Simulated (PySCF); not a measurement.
**USCS-MP2/aug-cc-pVTZ run of OH (SMILES [OH])**

What is the vertical electron affinity of OH at USCS-MP2/aug-cc-pVTZ? The job is set up through a Python script.

The results are computed with PySCF 2.14.0.

2 further runs of the same task are left out: 2 set aside as unsound or not needed.

## (1) Starting point

OH has 2 atoms, charge 0, and is taken as a doublet. As SMILES, `[OH]`. Geometry: relaxed at PBE0-D4/def2-TZVP.

Bond lengths: O1–H2 0.973 Å.

## (2) A single-point energy at USCS-MP2/aug-cc-pVTZ

File run.py:

```python
from pyscf import gto, scf, mp

mol = gto.M(
    atom='''
O      0.785899    -0.251617     0.405441
H     -0.785899     0.251617    -0.405441
''',
    max_memory=1860,
    basis='aug-cc-pvtz',
    unit='bohr',
    verbose=3,
    spin=1,
)

myscf = scf.UHF(mol)
myscf.conv_tol = 1e-10
myscf.kernel()
if not myscf.converged:
    myscf = myscf.newton().run(myscf.mo_coeff, myscf.mo_occ)

pt = mp.MP2(myscf, frozen=1).run()
e_tot = myscf.e_tot + 1.2 * pt.e_corr_os + pt.e_corr_ss / 3
print('E(%s) = %.9f' % ('SCS-MP2', e_tot))
```

The run is started by

```console
OMP_NUM_THREADS=1 python run.py
```

The program printed:

```text
converged SCF energy = -75.4215144980063  <S^2> = 0.75713027  2S+1 = 2.0071176
E(UMP2) = -75.6263252362166  E_corr = -0.204810738210304
E(SCS-UMP2) = -75.6257823328142  E_corr = -0.204267834807953
E(SCS-MP2) = -75.625782333
```

Wall time 1.2 s (1 thread of Arm Neoverse V2, shared host); peak memory 0.14 GiB.

## (3) The singlet anion at the same level

File job.py:

```python
from pyscf import gto, mp

system = gto.M(
    atom='''
O      0.785899    -0.251617     0.405441
H     -0.785899     0.251617    -0.405441
''',
    unit='bohr',
    verbose=3,
    charge=-1,
    basis='aug-cc-pvtz',
    max_memory=1860,
)

mf = system.RHF()
mf.conv_tol = 1e-10
mf.kernel()
if not mf.converged:
    mf = mf.newton().run(mf.mo_coeff, mf.mo_occ)

pt = mp.MP2(mf, frozen=1).run()
energy = mf.e_tot + 1.2 * pt.e_corr_os + pt.e_corr_ss / 3
print('E = %.10f Eh' % energy)
```

The run is started by

```console
OMP_NUM_THREADS=1 python job.py
```

The program printed:

```text
converged SCF energy = -75.4117413185948
E(RMP2) = -75.7022585752599  E_corr = -0.290517256665145
E(SCS-RMP2) = -75.6957700843892  E_corr = -0.284028765794442
E = -75.6957700844 Eh
```

Wall time 0.95 s (1 thread of Arm Neoverse V2, shared host); peak memory 0.14 GiB.

## (4) What came out

At USCS-MP2/aug-cc-pVTZ, 1 core orbital frozen:

```
                                                              quantity         value
                                              doublet OH: total energy  -75.62578 Eh
                      doublet OH: dipole moment (Hartree–Fock density)        1.76 D
doublet OH: HOMO energy (Hartree–Fock orbitals) (highest over α and β)     -13.97 eV
 doublet OH: LUMO energy (Hartree–Fock orbitals) (lowest over α and β)       0.81 eV
                doublet OH: correlation energy (1 core orbital frozen)    -204.3 mEh
                         doublet OH: ⟨S²⟩ of the reference determinant         0.757
                                           singlet anion: total energy  -75.69577 Eh
                    singlet anion: HOMO energy (Hartree–Fock orbitals)      -2.97 eV
                    singlet anion: LUMO energy (Hartree–Fock orbitals)       4.86 eV
  singlet anion: HOMO–LUMO gap (to an unbound level, set by the basis)       7.83 eV
             singlet anion: correlation energy (1 core orbital frozen)    -284.0 mEh
                     vertical electron affinity (to the singlet anion)      1.904 eV
```

At fixed nuclei the extra electron is bound by 1.90 eV (44 kcal/mol).
